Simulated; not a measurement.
Input file:

```yaml
crystal:
  periodic: [false, false, false]
  atoms:
    - {symbol: Al, position_ang: [-0.015433, -0.009008, 1.609306]}
    - {symbol: N, position_ang: [-0.016266, -0.025151, -0.194447]}
    - {symbol: C, position_ang: [0.031698, 0.034159, -1.414860]}
basis:
  gaussian: {orbitals: cc-pVDZ}
magnetization: {spin_polarized: false, initial_magnetization: 2}
hamiltonian: {xc: {name: B3LYP}}
correlation: {method: ccsd_t, electrons: outside_noble_gas}
scf: {omitted_lower_state_checks: [cluster_reference]}
```

```sh
$ dft run in.yaml --threads 1 --pin off --events-out ev --progress --plain --max-ram 2393MiB
```

The program prints:

```
these checks for a lower state are left out or cut short: cluster_reference
455 factors; integrals over basis functions are off by at most 3.8e-4 eV
mean field evaluation 1: about -9109.3472 eV, gradient 5.3e1 eV
mean field evaluation 2: about -9109.4417 eV, gradient 5.3e1 eV
mean field evaluation 4: about -9118.5611 eV, gradient 2.4e1 eV
mean field evaluation 8: about -9120.6884 eV, gradient 2.0e0 eV
mean field evaluation 16: about -9120.7194 eV, gradient 2.6e-4 eV
mean field evaluation 32: about -9120.7182 eV, gradient 3.6e-3 eV
mean field evaluation 64: about -9120.7193 eV, gradient 6.2e-2 eV
mean field evaluation 96: about -9073.8748 eV, gradient 6.2e1 eV
mean field -9120.71939265 eV, -335.1802554343 hartree, gradient 4.4e-10 eV, S^2 2.000000; 5 other end points of the search recorded, 0 dependent functions left out
7 core orbitals not correlated: weight in the atoms' cores, before any rotation towards them, 1.000 or more for the frozen orbitals, at most 0.000 for the correlated occupied ones
reference -9092.38136500 eV, -334.1388521262 hartree; 7, 5 occupied and 32, 34 virtual orbitals, 455 factors
second order -8.55684779 eV of doubles, -0.42088178 eV of singles
cycle   1  -8.26858144 eV  change    7.0e-1 eV  update   1.2e-1
cycle   2  -8.65823317 eV  change   -3.9e-1 eV  update   4.7e-2
cycle   3  -8.75775361 eV  change   -1.0e-1 eV  update   1.3e-2
cycle   4  -8.76231045 eV  change   -4.6e-3 eV  update   4.8e-3
cycle   5  -8.76339214 eV  change   -1.1e-3 eV  update   2.0e-3
cycle   6  -8.76399634 eV  change   -6.0e-4 eV  update   1.1e-3
cycle   7  -8.76391117 eV  change    8.5e-5 eV  update   6.4e-4
cycle   8  -8.76429086 eV  change   -3.8e-4 eV  update   3.0e-4
cycle   9  -8.76429144 eV  change   -5.7e-7 eV  update   1.2e-4
cycle  10  -8.76425106 eV  change    4.0e-5 eV  update   5.7e-5
cycle  11  -8.76428463 eV  change   -3.4e-5 eV  update   2.9e-5
cycle  12  -8.76427658 eV  change    8.1e-6 eV  update   1.2e-5
perturbative correction -0.44576740 eV, -0.0163816499 hartree
Total energy: -9101.59140898 eV, -334.4773149996 hartree
Checks for a lower state left out: cluster_reference
```

Ran on 1 thread of Arm Neoverse V1, shared host: 20 s wall, 0.19 GiB peak host memory.
